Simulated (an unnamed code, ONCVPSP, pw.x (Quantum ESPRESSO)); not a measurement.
## What a changed setting does to a pw.x run (bcc Cm)

Potential: optimised norm-conserving Vanderbilt (ONCV), ONCVPSP 4.0.1, PBE; core [Xe] 4f14 5d10, reference 5f7 6s2 6p6 6d1 7s1 7p1; waves: 6s+7s: rc 1.75 bohr, ncon 4, nbas 7, qcut 5.3 1/bohr, 2 projectors; 6p+7p: rc 3.30 bohr, ncon 3, nbas 7, qcut 5.3 1/bohr, 2 projectors; 6d: rc 3.35 bohr, ncon 4, nbas 8, qcut 3.9 1/bohr, 2 projectors, debl 1.5 Ha; 5f: rc 1.50 bohr, ncon 3, nbas 8, qcut 11 1/bohr, 2 projectors, debl 2.3 Ha; local part: polynomial inside 1.30 bohr (lpopt 4, dvloc0 0 Ha); core correction: none.

The reference run (k-mesh 12³, cutoffs 125/500 Ry, Fermi–Dirac 0.01 Ry, mixing_beta 0.4, conv_thr 1e-9, no spin) gives -11.80 GPa at 29.973 Å³/atom, where all-electron LAPW gives -12.09 GPa. This run, with its own iteration cap, changes k-mesh points per axis to 1, a wrong or extreme entry chosen on purpose.

```
&control
  calculation='scf', prefix='x', pseudo_dir='./', outdir='./tmp', tstress=.true., disk_io='none'
/
&system
  ibrav=0, nat=1, ntyp=1, ecutwfc=125, ecutrho=500, nbnd=17,
  occupations='smearing', smearing='fd', degauss=0.01
/
&electrons
  conv_thr=1e-09, mixing_beta=0.4, electron_maxstep=70
/
ATOMIC_SPECIES
Cm 1.0 Cm.UPF
CELL_PARAMETERS angstrom
  -1.95684641 1.95684641 1.95684641
  1.95684641 -1.95684641 1.95684641
  1.95684641 1.95684641 -1.95684641
ATOMIC_POSITIONS crystal
Cm 0.0000 0.0000 0.0000
K_POINTS automatic
1 1 1 0 0 0
```

```bash
pw.x < Cm.scf.in > Cm.scf.out
```

Problem. How does the run end?

Solution. It converges in 15 iterations; the free energy moves by -4.76 eV/atom and the pressure by +40.90 GPa. The result is not a property of the crystal.

```
Message from routine setup:
     using ibrav=0 with symmetry is DISCOURAGED, use correct ibrav instead
     lattice parameter (alat)  =       6.4050  a.u.
     unit-cell volume          =     202.2678 (a.u.)^3
     number of electrons       =        18.00
     number of Kohn-Sham states=           17
     kinetic-energy cutoff     =     125.0000  Ry
     charge density cutoff     =     500.0000  Ry
     scf convergence threshold =      1.0E-09
     Exchange-correlation= PBE
     number of k points=     1  Fermi-Dirac smearing, width (Ry)=  0.0100
     iteration #  1     ecut=   125.00 Ry     beta= 0.40
     total energy              =    -193.08093214 Ry
     estimated scf accuracy    <       0.08865040 Ry
     iteration #  2     ecut=   125.00 Ry     beta= 0.40
     total energy              =    -193.11892408 Ry
     estimated scf accuracy    <       0.03042456 Ry
     iteration #  3     ecut=   125.00 Ry     beta= 0.40
     total energy              =    -193.12977246 Ry
     estimated scf accuracy    <       0.00606048 Ry
     iteration #  4     ecut=   125.00 Ry     beta= 0.40
     total energy              =    -193.13048173 Ry
     estimated scf accuracy    <       0.00010201 Ry
     iteration #  5     ecut=   125.00 Ry     beta= 0.40
     total energy              =    -193.13054074 Ry
     estimated scf accuracy    <       0.00000889 Ry
     iteration #  6     ecut=   125.00 Ry     beta= 0.40
     total energy              =    -193.13054010 Ry
     estimated scf accuracy    <       0.00000625 Ry
     [... 3 iterations left out ...]
     iteration # 10     ecut=   125.00 Ry     beta= 0.40
     total energy              =    -193.13054247 Ry
     estimated scf accuracy    <       0.00000005 Ry
     iteration # 11     ecut=   125.00 Ry     beta= 0.40
     total energy              =    -193.13054246 Ry
     estimated scf accuracy    <       0.00000005 Ry
     iteration # 12     ecut=   125.00 Ry     beta= 0.40
     total energy              =    -193.13054246 Ry
     estimated scf accuracy    <       0.00000002 Ry
     iteration # 13     ecut=   125.00 Ry     beta= 0.40
     total energy              =    -193.13054246 Ry
     estimated scf accuracy    <          1.6E-09 Ry
     iteration # 14     ecut=   125.00 Ry     beta= 0.40
     total energy              =    -193.13054246 Ry
     estimated scf accuracy    <          1.6E-09 Ry
     iteration # 15     ecut=   125.00 Ry     beta= 0.40
     the Fermi energy is    17.0094 ev
!    total energy              =    -193.13054246 Ry
     estimated scf accuracy    <          3.3E-10 Ry
     smearing contrib. (-TS)   =      -0.03823286 Ry
     The total energy is F=E-TS. E is the sum of the following terms:
     one-electron contribution =     -57.32638447 Ry
     hartree contribution      =      44.65623784 Ry
     xc contribution           =     -20.99242832 Ry
     ewald contribution        =    -159.42973464 Ry
     convergence has been achieved in  15 iterations
          total   stress  (Ry/bohr**3)                   (kbar)     P=      290.96
     Message from routine punch:
     Nothing written, as per user request (disk_io='none')
```

The run took about 1.9 s on one core of a shared host (AMD EPYC 9R45 96-Core Processor, 96 threads, 376 GiB, load 28).

Quantum ESPRESSO was version 7.5.
